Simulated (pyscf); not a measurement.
Optimised with ωB97X-D3(BJ)/def2-SVP in PySCF.

### Question
PBE/def2-TZVP puts the barrier of O=PH (SMILES O=P) + H₂ (SMILES [H][H]) → HO–PH₂ (SMILES OP) (addition across a multiple bond or ene-type step; singlet surface; H–H broken, H–P, H–O formed) at 33.4 kcal/mol and the reaction energy at -32.6 kcal/mol, from the separated reactants. What do r²SCAN/def2-TZVP, PBE0-D3(BJ)/def2-TZVP, ωB97M-D3(BJ)/def2-TZVP give on the same structures?

### Answer
r²SCAN: ΔE‡ = 35.2 kcal/mol, ΔE = -34.9 kcal/mol; PBE0-D3(BJ): ΔE‡ = 33.6 kcal/mol, ΔE = -38.5 kcal/mol; ωB97M-D3(BJ): ΔE‡ = 39.2 kcal/mol, ΔE = -34.6 kcal/mol. PBE's barrier matches one of them and lies within 5.8 kcal/mol of the others. Its reaction energy lies over all of them, by 2.0 to 5.9 kcal/mol. At the saddle there is also a short H–P contact that neither side keeps. The same reactants have a lower saddle, but it only swaps a hydrogen between O=PH and H₂ and gives the same molecules back (barrier +22.6 kcal/mol at ωB97M-D3(BJ)/def2-TZVP, against +39.2 kcal/mol here). This is the saddle that the search found; another between the same sides may lie lower.
